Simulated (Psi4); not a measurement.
**CHNS (isothiocyanic acid) at HSE06/def2-TZVP**

Aim: the energy change on altering one bond length of CHNS (isothiocyanic acid) at HSE06/def2-TZVP, from 2 runs. 

Program for the calculation: Psi4 1.11.

## Step 1: The system as given

CHNS has 4 atoms, charge 0, and is taken as a singlet. As SMILES, `N=C=S`. The coordinates come from a PBE0-D4/def2-TZVP relaxation.

Bond lengths: N1–C2 1.197 Å, C2–S3 1.563 Å, N1–H4 1.004 Å. Angles: N1–C2–S3 174.4°, C2–N1–H4 132.5°.

## Step 2: The energy at HSE06/def2-TZVP

Input file chns.xyz:

```xyz
4
CHNS
N     -0.250070     0.634650    -0.475270
C      0.306250    -0.206190     0.170680
S      1.162880    -1.237190     0.975330
H     -1.219070     0.808720    -0.670740
```

Input file job.py:

```python
import psi4

psi4.set_memory(2200000000)
psi4.set_num_threads(1)
psi4.set_output_file('run.log', False)

with open('chns.xyz') as f:
    atoms = ''.join(f.readlines()[2:])
geom = psi4.geometry('0 1\n' + atoms + 'symmetry c1')

options = {'basis': 'def2-TZVP', 'puream': True, 'e_convergence': 1e-09, 'd_convergence': 1e-08, 'scf_type': 'pk', 'dft_radial_points': 99, 'dft_spherical_points': 590}
psi4.set_options(options)

E, wfn = psi4.energy("hse06", molecule=geom, return_wfn=True)
psi4.oeprop(wfn, "QUADRUPOLE", "MULLIKEN_CHARGES", "LOWDIN_CHARGES")
print('E =', round(E, 9))
for k, v in sorted(psi4.core.scalar_variables().items()):
    print(f'{k:45s} {v:18.10f}')
```

The run is started by

```bash
python job.py
```

run.log:

```text
h
    h
    h

    -----------------------------------------------------------------------

    Memory:     2.0 GiB
    Threads:    1
                ecpint, einsums, f̶o̶r̶t̶e̶, gauxc, gcp, g̶d̶m̶a̶, geometric, g̶p̶u̶_̶d̶f̶c̶c̶,
                i̶n̶t̶e̶g̶r̶a̶t̶o̶r̶x̶x̶, i̶p̶i̶, libefp, m̶d̶i̶, m̶p̶2̶d̶, m̶r̶c̶c̶, ooo,
                o̶p̶e̶n̶f̶e̶r̶m̶i̶o̶n̶p̶s̶i̶4̶, pcmsolver, p̶s̶i̶4̶f̶o̶c̶k̶c̶i̶, p̶s̶i̶x̶a̶s̶,
                p̶y̶e̶i̶n̶s̶u̶m̶s̶, r̶e̶s̶p̶, s̶i̶m̶i̶n̶t̶, s̶n̶s̶m̶p̶2̶,
                v̶2̶r̶d̶m̶_̶c̶a̶s̶s̶c̶f̶

   => Loading Basis Set <=

    Name: DEF2-TZVP
    Role: ORBITAL
    Keyword: BASIS

         ---------------------------------------------------------
                                   SCF
                              RKS Reference
                        1 Threads,   2098 MiB Core
         ---------------------------------------------------------

  ==> Geometry <==

    Molecular point group: c1
    Full point group: C1

    Geometry (in Angstrom), charge = 0, multiplicity = 1:

       Center              X                  Y                   Z               Mass
    ------------   -----------------  -----------------  -----------------  -----------------
         N           -0.862523459358     1.182735446420    -0.914384044980    14.003074004430
         C           -0.306203459358     0.341895446420    -0.268434044980    12.000000000000
         S            0.550426540642    -0.689104553580     0.536215955020    31.972071174400
         H           -1.831523459358     1.356805446420    -1.109854044980     1.007825032230

  Running in c1 symmetry.

  Rotational constants: A =     36.96829  B =      0.19788  C =      0.19683 [cm^-1]
  Rotational constants: A = 1108281.33181  B =   5932.39680  C =   5900.81100 [MHz]
  Nuclear repulsion =   80.201261281549932

  Charge       = 0
  Multiplicity = 1
  Electrons    = 30
  Nalpha       = 15
  Nbeta        = 15

  ==> Algorithm <==

  SCF Algorithm Type is PK.
  DIIS enabled.
  MOM disabled.
  Fractional occupation disabled.
  Guess Type is SAD.
  Energy threshold   = 1.00e-09
  Density threshold  = 1.00e-08
  Integral threshold = 1.00e-12

  ==> Primary Basis <==

  Basis Set: DEF2-TZVP
    Blend: DEF2-TZVP
    Number of shells: 39
    Number of basis functions: 105
    Number of Cartesian functions: 120
    Spherical Harmonics?: true
    Max angular momentum: 3

  ==> DFT Potential <==

   => LibXC <=

    Version 7.1.2

   => Composite Functional: HSE06 <=

    HSE06 Hyb-GGA Exchange-Correlation Functional

    Deriv               =              1
    GGA                 =           TRUE
    Meta                =          FALSE

    Exchange Hybrid     =           TRUE
    MP2 Hybrid          =          FALSE

   => Exchange Functionals <=

    1.0000   short-range part of the PBE (default w=0 gives PBEh) [omega = 0.1100]
    -0.2500   short-range part of the PBE (default w=0 gives PBEh) [omega = 0.1100]

   => Exact (HF) Exchange <=

    -0.2500            HF,LR [omega = 0.1100]
    0.2500               HF

   => Correlation Functionals <=

    1.0000   Perdew, Burke & Ernzerhof

   => LibXC Density Thresholds  <==

    XC_HYB_GGA_XC_HSE06:  1.00E-15

   => Molecular Quadrature <=

    Radial Scheme          =       TREUTLER
    Pruning Scheme         =           NONE
    Nuclear Scheme         =       TREUTLER

    Blocking Scheme        =         OCTREE
    BS radius alpha        =              1
    Pruning alpha          =              1
    Radial Points          =             99
    Spherical Points       =            590
    Total Points           =         221487
    Total Blocks           =           1682
    Max Points             =            256
    Max Functions          =            103
    Weights Tolerance      =       1.00E-15

  ==> Integral Setup <==

  Using in-core PK algorithm.
   Calculation information:
      Number of atoms:                   4
      Number of AO shells:              39
      Number of primitives:             73
      Number of atomic orbitals:       120
      Number of basis functions:       105

      Integral cutoff                 1.00e-12
      Number of threads:                 1

  Performing in-core PK
  Using 46462185 doubles for integral storage.
  We computed 280871 shell quartets total.
  Whereas there are 304590 unique shell quartets.

  Computing range-separated integrals for PK
  We computed 280871 wK shell quartets total.
  Whereas there are 304590 wK unique shell quartets.

  ==> DiskJK: Disk-Based J/K Matrices <==

    J tasked:                  Yes
    K tasked:                  Yes
    wK tasked:                 Yes
    Omega:               1.100E-01
    Memory [MiB]:             1003
    Schwarz Cutoff:          1E-12

  Cached 100.0% of DFT collocation blocks in 0.556 [GiB].

  Minimum eigenvalue in the overlap matrix is 4.5769150043E-04.
  Reciprocal condition number of the overlap matrix is 7.7970105187E-05.
    Using symmetric orthogonalization.

  ==> Pre-Iterations <==

  SCF Guess: Superposition of Atomic Densities via on-the-fly atomic UHF (no occupation information).

   -------------------------
    Irrep   Nso     Nmo
   -------------------------
     A        105     105
   -------------------------
    Total     105     105
   -------------------------

  ==> Iterations <==

                        Total Energy        Delta E     RMS |[F,P]|

   @RKS iter SAD:  -491.11935618102922   -4.91119e+02   0.00000e+00
   @RKS iter   1:  -491.14870093887527   -2.93448e-02   8.17828e-03 ADIIS/DIIS
   @RKS iter   2:  -490.15620843341037    9.92493e-01   1.40488e-02 ADIIS/DIIS
   @RKS iter   3:  -491.41220368432721   -1.25600e+00   3.00903e-03 ADIIS/DIIS
   @RKS iter   4:  -491.44906713619184   -3.68635e-02   1.78594e-03 ADIIS/DIIS
   @RKS iter   5:  -491.46177329892561   -1.27062e-02   7.61650e-04 ADIIS/DIIS
   @RKS iter   6:  -491.46535147625718   -3.57818e-03   6.87324e-05 DIIS
   @RKS iter   7:  -491.46537370184558   -2.22256e-05   2.01226e-05 DIIS
   @RKS iter   8:  -491.46537576896696   -2.06712e-06   4.48870e-06 DIIS
   @RKS iter   9:  -491.46537590533319   -1.36366e-07   8.20384e-07 DIIS
   @RKS iter  10:  -491.46537590946440   -4.13121e-09   1.61079e-07 DIIS
   @RKS iter  11:  -491.46537590963806   -1.73657e-10   2.31080e-08 DIIS
   @RKS iter  12:  -491.46537590963993   -1.87583e-12   5.12594e-09 DIIS
  Energy and wave function converged.

  ==> Post-Iterations <==

   Electrons on quadrature grid:
      Ntotal   =   29.9999999714 ; deviation = -2.858e-08

    Orbital Energies [Eh]
    ---------------------

    Doubly Occupied:

       1A    -89.022879     2A    -14.403568     3A    -10.327635
       4A     -7.995376     5A     -5.930325     6A     -5.925693
       7A     -5.924221     8A     -0.972708     9A     -0.797281
      10A     -0.620458    11A     -0.453739    12A     -0.413788
      13A     -0.413065    14A     -0.277844    15A     -0.263562

    Virtual:

      16A     -0.054088    17A     -0.015367    18A      0.026775
      19A      0.080672    20A      0.109507    21A      0.167719
      22A      0.216043    23A      0.216324    24A      0.280549
      25A      0.301445    26A      0.304039    27A      0.328027
      28A      0.328758    29A      0.363095    30A      0.406305
      31A      0.416800    32A      0.462056    33A      0.482858
      34A      0.543388    35A      0.548605    36A      0.629817
      37A      0.645995    38A      0.713821    39A      0.775097
      40A      0.900498    41A      1.048218    42A      1.051249
      43A      1.077269    44A      1.153599    45A      1.222404
      46A      1.295759    47A      1.399364    48A      1.402465
      49A      1.408439    50A      1.459731    51A      1.461752
      52A      1.463912    53A      1.508178    54A      1.590992
      55A      1.592728    56A      1.627543    57A      1.646354
      58A      1.646379    59A      1.697266    60A      1.733070
      61A      1.804978    62A      1.811314    63A      1.918310
      64A      2.011318    65A      2.033903    66A      2.131907
      67A      2.138816    68A      2.295408    69A      2.405406
      70A      2.527418    71A      2.622174    72A      2.626714
      73A      2.664819    74A      2.671982    75A      2.787111
      76A      2.838597    77A      2.903006    78A      2.928880
      79A      2.930180    80A      3.025433    81A      3.026915
      82A      3.224241    83A      3.441055    84A      3.537607
      85A      3.569731    86A      3.705495    87A      3.994456
      88A      4.091747    89A      4.336175    90A      4.498299
      91A      4.577140    92A      4.601194    93A      4.957762
      94A      4.959183    95A      5.241838    96A      5.432166
      97A      5.477356    98A      5.606681    99A      5.876332
     100A      8.909214   101A      8.909753   102A      9.446315
     103A     20.678496   104A     22.688752   105A     32.111074

    Final Occupation by Irrep:
              A
    DOCC [    15 ]
    NA   [    15 ]
    NB   [    15 ]

  @RKS Final Energy:  -491.46537590963993

   => Energetics <=

    Nuclear Repulsion Energy =             80.2012612815499324
    One-Electron Energy =                -834.8712898097858215
    Two-Electron Energy =                 292.5247539611088428
    DFT Exchange-Correlation Energy =     -29.3201013425128778
    Empirical Dispersion Energy =           0.0000000000000000
    VV10 Nonlocal Energy =                  0.0000000000000000
    Total Energy =                       -491.4653759096399313

Computation Completed

Properties will be evaluated at   0.000000,   0.000000,   0.000000 [a0]

Properties computed using the SCF density matrix

 Multipole Moments:

 ------------------------------------------------------------------------------------
     Multipole            Electronic (a.u.)      Nuclear  (a.u.)        Total (a.u.)
 ------------------------------------------------------------------------------------

 L = 1.  Multiply by 2.5417464519 to convert [e a0] to [Debye]
 Dipole X            :          0.9638196           -1.6999670           -0.7361474
 Dipole Y            :         -1.0547504            1.2503437            0.1955933
 Dipole Z            :          0.8295128           -1.0236483           -0.1941355
 Magnitude           :                                                    0.7860397

 ------------------------------------------------------------------------------------

	total time  =         23 seconds =       0.38 minutes

Properties will be evaluated at   0.000000,   0.000000,   0.000000 [a0]
OEProp: No title given, name of density matrix used for the following properties is 'SCF density'

 Multipole Moments:

 ------------------------------------------------------------------------------------
     Multipole            Electronic (a.u.)      Nuclear  (a.u.)        Total (a.u.)
 ------------------------------------------------------------------------------------

 L = 1.  Multiply by 2.5417464519 to convert [e a0] to [Debye]
 Dipole X            :          0.9638196           -1.6999670           -0.7361474
 Dipole Y            :         -1.0547504            1.2503437            0.1955933
 Dipole Z            :          0.8295128           -1.0236483           -0.1941355
 Magnitude           :                                                    0.7860397

 L = 2.  Multiply by 1.3450342976 to convert [e a0^2] to [Debye ang]
 Quadrupole XX       :        -64.5556344           49.8955555          -14.6600789
 Quadrupole XY       :         56.2768397          -58.2902800           -2.0134403
 Quadrupole XZ       :        -43.8551150           45.5989269            1.7438119
 Quadrupole YY       :        -89.3234774           71.1790331          -18.1444443
 Quadrupole YZ       :         54.9325861          -55.4906940           -0.5581079
 Quadrupole ZZ       :        -61.4603892           43.2714678          -18.1889214
 Traceless XX        :          7.2241993           -4.8864633            2.3377360
 Traceless YY        :        -17.5436437           16.3970143           -1.1466294
 Traceless ZZ        :         10.3194445          -11.5105510           -1.1911066

 ------------------------------------------------------------------------------------
  Mulliken Charges: (a.u.)
   Center  Symbol    Alpha    Beta     Spin     Total
       1     N     3.63470  3.63470  0.00000 -0.26940
       2     C     2.92849  2.92849  0.00000  0.14301
       3     S     8.08037  8.08037  0.00000 -0.16074
       4     H     0.35643  0.35643  0.00000  0.28713

   Total alpha = 15.00000, Total beta = 15.00000, Total charge = -0.00000

  Lowdin Charges: (a.u.)
   Center  Symbol    Alpha    Beta     Spin     Total
       1     N     3.48789  3.48789  0.00000  0.02422
       2     C     3.29280  3.29280  0.00000 -0.58560
       3     S     7.81327  7.81327  0.00000  0.37345
       4     H     0.40604  0.40604  0.00000  0.18793

  Total alpha = 15.00000, Total beta = 15.00000, Total charge = -0.00000
```

Standard output:

```text
E = -491.46537591
CURRENT ENERGY                                   -491.4653759096
CURRENT REFERENCE ENERGY                         -491.4653759096
DD SOLVATION ENERGY                                 0.0000000000
DFT FUNCTIONAL TOTAL ENERGY                      -491.4653759096
DFT TOTAL ENERGY                                 -491.4653759096
DFT VV10 ENERGY                                     0.0000000000
DFT XC ENERGY                                     -29.3201013425
GRID ELECTRONS ALPHA                               14.9999999857
GRID ELECTRONS BETA                                14.9999999857
GRID ELECTRONS TOTAL                               29.9999999714
NUCLEAR REPULSION ENERGY                           80.2012612815
ONE-ELECTRON ENERGY                              -834.8712898098
PCM POLARIZATION ENERGY                             0.0000000000
PE ENERGY                                           0.0000000000
SCF ITERATION ENERGY                             -491.4653759096
SCF ITERATIONS                                     12.0000000000
SCF TOTAL ENERGY                                 -491.4653759096
TWO-ELECTRON ENERGY                               292.5247539611
XC GRID RADIAL POINTS                              99.0000000000
XC GRID SPHERICAL POINTS                          590.0000000000
XC GRID TOTAL POINTS                           221487.0000000000
```

It took 24 s on 1 thread of Intel Xeon Platinum 8375C at 2.90GHz (Ice Lake), shared host; peak memory 1.1 GiB.

(Part 1 of 2 ends here.)
